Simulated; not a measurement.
# HNO⁺, quartet: the ladder up to UCCSDTQ

Geometry: that of the HNO, triplet, kept fixed. The doublet lies 5.0 eV lower here.

```yaml
atoms:
  - { symbol: N, position_ang: [0.0000, -0.1231, 0.5972] }
  - { symbol: O, position_ang: [0.0000, 0.0652, -0.6011] }
  - { symbol: H, position_ang: [0.0000, 0.6766, 1.2433] }
```

Basis cc-pVDZ. Correlated methods freeze the noble-gas cores, which leaves 11 electrons in 31 orbitals. R marks a restricted (for open shells ROHF) determinant, U an unrestricted one. Active spaces: valence = (11e, 9o) chosen from the atoms' valence shells.

Full CI isn't at hand for all of this; UCCSDTQ serves as the reference, and is uncertain by about the last step of the cluster series. The frozen core follows each run's orbitals, which can shift R against U totals by a few meV.

For open shells CISD is restricted-active-space CI with the open shells as a complete middle space.

The UHF ⟨S²⟩ is 3.768 and the T1 diagnostic (RCCSD) is 0.0301. The largest doubles amplitude (RCCSD) is 0.044 and the T1 diagnostic (UCCSD) is 0.0238.

| level | E − E(RHF) (eV) |
| --- | --- |
| UHF | -0.3177 |
| RMP2 | -6.8554 |
| UMP2 | -6.8226 |
| RCCSD | -7.5677 |
| UCCSD | -7.5758 |
| RCCSD(T) | -7.7266 |
| UCCSD(T) | -7.7279 |

(1) Estimate how far UCCSDTQ in cc-pVDZ lies from RCCSD(T). The table doesn't fix it; the size of (T) and the diagnostics are the guide.

(1) UCCSDTQ in cc-pVDZ lies 3.2 kJ/mol below RCCSD(T), which is 21 % of the (T) step (-15.3 kJ/mol). T1 is raised, but (T) still catches most of what CCSD lacks.

The other levels:

```tsv
level	E − E(UCCSDTQ) (kJ/mol)	share of correlation (%)	wall time
CISD	54.5	92.72	2.8 s
BCCD(T)	3.3	99.56	1.9 s
RCCSDT	1.5	99.80	–
UCCSDT	1.3	99.83	–
RCCSDT(Q)	0.2	99.97	15 s
UCCSDT(Q)	0.0	100.00	12 s
RCCSDTQ	0.2	99.98	37 s (H100)
CASSCF (valence space)	559.9	25.21	–
NEVPT2 (valence space)	94.0	87.45	1.6 s
MRCISD (valence space)	31.6	95.78	–
MRCISD+Q (valence space)	3.9	99.48	3.3 s
```

The correlation energy at UCCSDTQ, counted from RHF, is -7.759 eV. That run took 53 s on 2 threads of AMD EPYC 7R13 with a shared H100 80 GB, shared host.

Times hold each run's SCF and search for its determinant on a shared host, so for small cases they say little of a method's own cost; rows without a card ran on 1 thread of AMD EPYC 7R13.

Natural occupations of CASSCF (valence space) about the gap: 1.983 1.970 1.015 1.001 1.000 0.031 0.019; effectively unpaired electrons, Σ n²(2−n)², 3.01.
